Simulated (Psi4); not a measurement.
# SiH2O (SMILES O=[SiH2]): MP2/def2-TZVPD (density fitting for correlation, ints tolerance 1e-08, sweep point 4)

Aim: the vertical ionisation energy of SiH2O at MP2/def2-TZVPD (density fitting for correlation, ints tolerance 1e-08, sweep point 4), from 2 runs. 

Program for the calculation: Psi4 1.11.

4 further runs of the same task are left out: 4 set aside as unsound or not needed.

**1. The structure to begin with**

The species is SiH2O (4 atoms), meant as a singlet with charge 0. As SMILES, `O=[SiH2]`. The coordinates come from a PBE0-D4/def2-TZVP relaxation.

Bond lengths: O1–Si2 1.516 Å, Si2–H3 1.485 Å, Si2–H4 1.486 Å. Angles: O1–Si2–H3 124.0°, O1–Si2–H4 124.0°, H3–Si2–H4 111.9°.

**2. The energy at MP2/def2-TZVPD (density fitting for correlation, ints tolerance 1e-08, sweep point 4)**

Contents of h2osi.dat:

```
memory 1600 mb

molecule {
  0 1
  O     -0.53517044     0.78140175     2.77695254
  Si    -0.01266117     0.01851932     0.06595144
  H      0.83129052    -2.54357136    -0.71091497
  H     -0.28345892     1.74365030    -2.13217799
  units bohr
  symmetry c1
}

set globals {
  basis           def2-TZVPD
  puream          true
  scf_type        direct
  num_frozen_docc 6
  ints_tolerance  1e-08
  maxiter         60
}

energy_value, wavefunction = energy('mp2', return_wfn=True)
print_variables()
```

Launch:

```console
psi4 -n 1 h2osi.dat h2osi.out
```

h2osi.out:

```text
[...]
  Running in c1 symmetry.
[...]
  Nuclear repulsion =   52.484790023665980
[...]
  Multiplicity = 1
[...]
  Nalpha       = 12
  Nbeta        = 12
[...]
    Number of basis functions: 101
[...]
   @DF-RHF iter   1:  -364.82614556746898   -7.05384e-01   6.10447e-03 DIIS/ADIIS
[...]
   @RHF iter  17:  -364.98618654188891   -1.01181e-11   8.19421e-09 DIIS
[...]
    Orbital Energies [Eh]
    ---------------------
    Doubly Occupied:
       1A    -68.824299     2A    -20.511432     3A     -6.172947
       4A     -4.281090     5A     -4.277541     6A     -4.277468
       7A     -1.246290     8A     -0.701867     9A     -0.551832
      10A     -0.524325    11A     -0.455376    12A     -0.444139
[...]
  @RHF Final Energy:  -364.98618654188891
   => Energetics <=
    Nuclear Repulsion Energy =             52.4847900236659797
    One-Electron Energy =                -610.4047395896534454
    Two-Electron Energy =                 192.9337630240985959
    Total Energy =                       -364.9861865418889124
[...]
 Multipole Moments:
 ------------------------------------------------------------------------------------
     Multipole            Electronic (a.u.)      Nuclear  (a.u.)        Total (a.u.)
 ------------------------------------------------------------------------------------
 L = 1.  Multiply by 2.5417464519 to convert [e a0] to [Debye]
 Dipole X            :         -0.1338954            0.4532372            0.3193419
 Dipole Y            :          0.1955604           -0.6618064           -0.4662459
 Dipole Z            :          0.6955269           -2.3521705           -1.6566436
 Magnitude           :                                                    1.7503807
[...]
```

It took 13 s on 1 thread of Intel Xeon at 2.50GHz (Skylake/Cascade Lake), shared host; peak memory 0.22 GiB.

**3. The doublet cation**

Contents of job.in:

```
memory 1600 MB

molecule geom {
  1 2
  O     -0.53517044     0.78140175     2.77695254
  Si    -0.01266117     0.01851932     0.06595144
  H      0.83129052    -2.54357136    -0.71091497
  H     -0.28345892     1.74365030    -2.13217799
  units au
  symmetry c1
}

set reference uhf
set puream true
set scf_type direct
set num_frozen_docc 6
set ints_tolerance 1e-08
set maxiter 100

E = energy('mp2/def2-TZVPD')
```

Launch:

```console
psi4 -n 1 job.in job.out
```

job.out:

```text
[...]
  Running in c1 symmetry.
[...]
  Nuclear repulsion =   52.484790023665980
[...]
  Multiplicity = 2
[...]
  Nalpha       = 12
  Nbeta        = 11
[...]
    Number of basis functions: 101
[...]
   @DF-UHF iter   1:  -364.36273386465439   -2.41972e-01   5.83323e-03 DIIS/ADIIS
[...]
   @UHF iter  22:  -364.65668492348573   -2.89901e-12   6.63714e-09 DIIS
[...]
   @S^2 Observed:                7.604467927E-01
[...]
    Orbital Energies [Eh]
    ---------------------
    Alpha Occupied:
       1A    -69.126317     2A    -20.934830     3A     -6.475914
       4A     -4.582108     5A     -4.581743     6A     -4.579178
       7A     -1.706807     8A     -1.004887     9A     -0.982695
      10A     -0.885183    11A     -0.882539    12A     -0.771045
    Alpha Virtual:
      13A     -0.212316    14A     -0.137494    15A     -0.095528
      16A     -0.081458    17A     -0.044320    18A     -0.039838
      19A     -0.023700    20A     -0.020827    21A     -0.018759
      22A      0.006648    23A      0.032112    24A      0.045547
      25A      0.060738    26A      0.085929    27A      0.120506
[...]
  @UHF Final Energy:  -364.65668492348573
   => Energetics <=
    Nuclear Repulsion Energy =             52.4847900236659797
    One-Electron Energy =                -602.5297370902134162
    Two-Electron Energy =                 185.3882621430617235
    Total Energy =                       -364.6566849234857273
  UHF NO Occupations:
  HONO-2 :   10  A 1.9982440
  HONO-1 :   11  A 1.9981555
[...]
 Multipole Moments:
 ------------------------------------------------------------------------------------
     Multipole            Electronic (a.u.)      Nuclear  (a.u.)        Total (a.u.)
 ------------------------------------------------------------------------------------
 L = 1.  Multiply by 2.5417464519 to convert [e a0] to [Debye]
 Dipole X            :         -0.2183710            0.4532372            0.2348662
 Dipole Y            :          0.3189227           -0.6618064           -0.3428837
 Dipole Z            :          1.1337488           -2.3521705           -1.2184217
 Magnitude           :                                                    1.2873550
[...]
```

It took 17 s on 1 thread of Intel Xeon at 2.50GHz (Skylake/Cascade Lake), shared host; peak memory 0.22 GiB.

**4. Outcome**

Level: MP2/def2-TZVPD (density fitting for correlation, ints tolerance 1e-08, sweep point 4), 6 core orbitals frozen.

| quantity | value |
| --- | --- |
| singlet SiH2O: total energy | -365.34287 Eh |
| singlet SiH2O: HOMO energy (Hartree–Fock orbitals) | -12.09 eV |
| singlet SiH2O: LUMO energy (Hartree–Fock orbitals) | 0.72 eV |
| singlet SiH2O: HOMO–LUMO gap (Hartree–Fock orbitals) | 12.81 eV |
| singlet SiH2O: correlation energy (6 core orbitals frozen) | -356.7 mEh |
| doublet cation: total energy | -364.92931 Eh |
| doublet cation: HOMO energy (Hartree–Fock orbitals) (highest over α and β) | -20.98 eV |
| doublet cation: LUMO energy (Hartree–Fock orbitals) (lowest over α and β) | -6.72 eV |
| doublet cation: correlation energy (6 core orbitals frozen) | -272.6 mEh |
| doublet cation: ⟨S²⟩ of the reference determinant | 0.760 |
| vertical ionisation energy (to the doublet cation) | 11.253 eV |

Removing an electron at fixed nuclei costs 11.25 eV (1086 kJ/mol).
